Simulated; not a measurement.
Results of r²SCAN+SOC (PAW) for cubic ReO3.

Run with plane-wave cutoff 560 eV, 14×14×14 k mesh, Fermi–Dirac smearing 0.05 eV, PAW data made under PBE.

Cell (relaxed at this level):

```cif
data_O3Re
_chemical_formula_sum 'Re1 O3'
_space_group_name_H-M_alt 'Pm-3m'
_space_group_IT_number 221
_space_group_name_Hall '-P 4 2 3'
_cell_length_a 3.74613
_cell_length_b 3.74613
_cell_length_c 3.74613
_cell_angle_alpha 90.000
_cell_angle_beta 90.000
_cell_angle_gamma 90.000
loop_
_atom_site_label
_atom_site_type_symbol
_atom_site_symmetry_multiplicity
_atom_site_Wyckoff_symbol
_atom_site_fract_x
_atom_site_fract_y
_atom_site_fract_z
_atom_site_occupancy
Re1 Re 1 a 0.00000 0.00000 0.00000 1
O1 O 3 d 0.00000 0.00000 0.50000 1
```

Estimate the bulk modulus B0 and pressure derivative B′ of the bulk modulus that the calculation returns.


- bulk modulus B0: 264 GPa
- pressure derivative B′ of the bulk modulus: 4.6

The run finds no gap.
